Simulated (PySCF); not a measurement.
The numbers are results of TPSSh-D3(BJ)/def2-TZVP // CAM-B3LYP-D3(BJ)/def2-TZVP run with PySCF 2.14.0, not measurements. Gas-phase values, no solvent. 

Reference species (SMILES): `N[SiH](N)N` (neutral, multiplicity 1).

```yaml
dipole_moment: 1.10 D
```

After one change: the dipole moment falls by 1.10 D.

Task: Which change was made? The new species is one of these.
(A) `[SiH4]`
(B) `N[SiH2]N`
(C) `N[SiH3]`

Result: A, `[SiH4]`
